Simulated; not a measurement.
Diamond-structure Ge was calculated with G0W0@HSE06 (plane waves, hard PAW, contour deformation).

The same calculation (at the measured cell, 22.641 Å³/atom) with different numerical settings; throughout: k mesh 2×2×2:

| run | response cutoff (eV) | empty bands | quasiparticle gap on the mesh (eV) | quasiparticle gap at Γ (eV) | rough time |
|---|---|---|---|---|---|
| 1 | 100 | 189 | 1.034 | 1.411 | 60 core-s |
| 2 | 150 | 347 | 1.038 | 1.348 | 100 core-s |
| 3 | 200 | 534 | 1.038 | 1.318 | 4 core-min |
| 4 | 250 | 747 | 1.038 | 1.302 | 7 core-min |
| 5 | 300 | 982 | 1.038 | 1.291 | 10 core-min |
| 6 | 400 | 1511 | 1.037 | 1.280 | 30 core-min |

In the column quasiparticle gap at Γ (eV) the first row differs from the last by +0.131 and the next to last by +0.011.

The last row is no converged limit: the 2×2×2 k mesh is very coarse for Ge and leaves both gaps well too large, so the table shows only how they change with response cutoff and empty bands, not germanium's actual gaps.

Spin–orbit coupling is not included.

Note: filled d or f shells below the valence bands can shift G0W0 gaps through exchange with them, which wasn't tested here. Note: GW on a hybrid start was not checked against another program.
